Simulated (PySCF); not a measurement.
Gas-phase reaction: 6 CHF2 ⇌ 2 CF4 + 2 F2 + C4H6 (cyclic)

Energies from PySCF, thermal terms from the rigid-rotor harmonic-oscillator model, ideal gas at 1 bar. † marks an energy on the PBE0/def2-TZVP geometry and frequencies; other levels use their own. MP2 and CCSD(T) freeze the core. Open shells (unrestricted): CHF2 (multiplicity 2); the rest are closed-shell singlets. B3LYP is the form with VWN-RPA correlation. CHF2: computed as isolated molecules; such fragments, hydroxides, amides, oligomers or adducts are transient or little studied in the gas. MP2 isn't extrapolated to the basis-set limit; its ΔH°(298 K) is -259.6 kJ in def2-SVP and -236.0 kJ in def2-TZVPP. CCSD(T) isn't extrapolated to the basis-set limit; its ΔH°(298 K) is -260.1 kJ in def2-SVP and -232.4 kJ in def2-TZVPP. The harmonic model lacks anharmonicity and excited electronic states, which grow with temperature; levels with a mode under 35 cm⁻¹ are left out.

| level | ΔE electronic, kJ | ΔH°(298 K), kJ | ΔS°(298 K), J/K | ΔG°(1800 K), kJ |
|---|---|---|---|---|
| B3LYP/def2-TZVP† | -139 | -119 | -347 | 485 |
| BLYP/def2-TZVP† | -142 | -122 | -347 | 482 |
| CCSD(T)/def2-SVP† | -280 | -260 | -347 | 344 |
| CCSD(T)/def2-TZVPP† | -252 | -232 | -347 | 372 |
| HF/def2-TZVP† | 191 | 211 | -347 | 815 |
| MP2/def2-TZVPP† | -256 | -236 | -347 | 368 |
| PBE/def2-SVP | -258 | -240 | -345 | 358 |
| PBE0/def2-TZVP | -176 | -157 | -347 | 447 |
| LDA/def2-TZVP† | -327 | -307 | -347 | 297 |
ΔH° is lowest at LDA/def2-TZVP† and highest at HF/def2-TZVP†. No reference value is set beside these.
